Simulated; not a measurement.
## Abstraction of F: C3H5F3 + CH2F → C3H5F2 + CH2F2

Species: C3H5F3 (1,2,2-trifluoropropane) `CC(F)(F)CF`, singlet; CH2F `[CH2]F`, doublet; C3H5F2 `C[C](F)CF`, doublet; CH2F2 (difluoromethane) `FCF`, singlet. A radical takes F: the energy is the difference in strength between two C–F bonds in different surroundings.

Shapes, held fixed at every level: PBE0-D4/def2-TZVP. Flexible molecules stand in one conformer, not always the lowest. Programs: an electronic-structure code. The zero-point and thermal change to 298 K, harmonic and unscaled (PBE0-D4/def2-TZVP), is +5.8 kJ/mol.

```json
{"level": "PBE-D4/def2-TZVPP", "kind": "GGA", "ΔH(298 K) (kJ/mol)": "-11.2", "less CCSD(T)/CBS estimate": "-15.8", "core time (sum over the molecules)": "22 s"}
{"level": "PBE0-D4/def2-TZVPP", "kind": "global hybrid", "ΔH(298 K) (kJ/mol)": "-5.0", "less CCSD(T)/CBS estimate": "-9.6", "core time (sum over the molecules)": "25 s"}
{"level": "r2SCAN0-D4/def2-TZVPP", "kind": "global hybrid", "ΔH(298 K) (kJ/mol)": "+1.6", "less CCSD(T)/CBS estimate": "-3.0", "core time (sum over the molecules)": "43 s"}
{"level": "wB97M-V/def2-TZVPP", "kind": "range-separated hybrid", "ΔH(298 K) (kJ/mol)": "+2.9", "less CCSD(T)/CBS estimate": "-1.7", "core time (sum over the molecules)": "84 s"}
{"level": "CCSD(T)/def2-SVP", "kind": "coupled cluster or CI", "ΔH(298 K) (kJ/mol)": "+13.6", "less CCSD(T)/CBS estimate": "+9.0", "core time (sum over the molecules)": "88 s"}
{"level": "CCSD/def2-TZVPP", "kind": "coupled cluster or CI", "ΔH(298 K) (kJ/mol)": "+4.9", "less CCSD(T)/CBS estimate": "+0.3", "core time (sum over the molecules)": "–"}
{"level": "CCSD(T)/CBS estimate", "kind": "coupled cluster or CI", "ΔH(298 K) (kJ/mol)": "+4.6", "less CCSD(T)/CBS estimate": "0.0", "core time (sum over the molecules)": "57 min"}
```

The highest level, CCSD(T)/CBS estimate, gives ΔH(298 K) = +4.6 kJ/mol; the levels span -11.2 to +13.6. They disagree on the sign: 5 of 7 are positive. The column of differences is taken from that level and isn't an error. No measured value is set beside it here. Open shells run unrestricted. The CBS estimate extrapolates MP2 from def2-TZVPP and def2-QZVPP and adds CCSD(T) − MP2 in the triple-zeta set, cores frozen. Core time is wall time times threads, on shared x86 and Arm servers, and rough.

Wall times with 4 to 11 atoms in the input, where recorded: PBE0-D4/def2-TZVPP single point (4 runs), 0.45 to 3.7 s each; PBE-D4/def2-TZVPP single point (4 runs), 0.5 to 2.8 s each; r2SCAN0-D4/def2-TZVPP single point (4 runs), 0.8 to 5.5 s each; CCSD(T)/def2-SVP single point (4 runs), 0.3 to 15 s each; wB97M-V/def2-TZVPP single point (4 runs), 1.6 to 10 s each; PBE0-D4/def2-TZVP vibrational analysis (4 runs), 7 s to 2.3 min each; CCSD(T)/def2-TZVPP single point (4 runs), 2.5 s to 9.5 min each. They ran on 2 to 4 threads of Arm Neoverse V2 (where recorded). Each time covers all that its run computed. Some hosts were shared with other jobs. The program was a development build.
